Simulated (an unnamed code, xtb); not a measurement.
PBE-D3(BJ) against CCSD(T) for H2N, multiplicity 2. Each level is taken at its own relaxed geometries (xtb for GFN1-xTB, GFN2-xTB; the unnamed code for the rest; where no basis is named, def2-TZVP; correlated levels with the program's default frozen cores; DFT functionals carry a dispersion term only where D3 is named; B3LYP without a tag has the VWN-RPA local term).

The structure compared is the lowest at CCSD(T) among those that both levels reach and that pass the checks made (modes over 15 cm⁻¹, clear bonding, no singlet with degenerate open orbitals and, where defined, T1 under 0.022 for singlets or 0.03 for open shells and <S²> within 0.1 of the pure value). Its geometry at CCSD(T):

```xyz
3

N      0.0107     0.4254     0.0327
H     -0.8112    -0.1936    -0.0016
H      0.8005    -0.2317    -0.0313
```
Charge 0, spin multiplicity 2.

```tsv
quantity	GFN1-xTB	GFN2-xTB	B3LYP/6-31G*	HF	PBE-D3(BJ)	MP2/6-31G*	MP2	CCSD(T)	PBE-D3(BJ) − CCSD(T)
mean N–H bond (Å)	1.019	1.014	1.034	1.010	1.038	1.028	1.024	1.029	+0.009
highest mode (cm⁻¹)	3470	3444	3416	3676	3342	3543	3529	3431	-89
harmonic zero-point energy (kcal/mol)	11.84	11.58	11.91	12.73	11.55	12.29	12.15	11.88	-0.33
```

The ab initio and DFT runs are unrestricted. Only some starts were tried; other isomers or loose complexes may lie lower. Modes are matched by rank, not by symmetry. 

CCSD(T) is a level with limits of its own, so these are differences from it and not errors. Differences are taken before rounding.
Like structures have the same bonds, angles within 12° and torsions within 30°; open shells and d-metal species must also agree within 0.045 Å and 12 % in the top mode, and such a diatomic may not be both longer by over 0.015 Å and stiffer by over 3 % at one level, to screen out the grossest mismatches of electronic state.
GFN1-xTB, GFN2-xTB: This xTB method has no spin polarisation; the multiplicity only sets the occupations.
Bonds are judged by distance (1.2 times the sum of covalent radii, 1.32 for bridging hydrogen, 1.5 where pieces are held stiffly; atoms across a flat four-ring of two O, N, S or halogen bridges, and doubly bridged s-block atoms, are not joined).
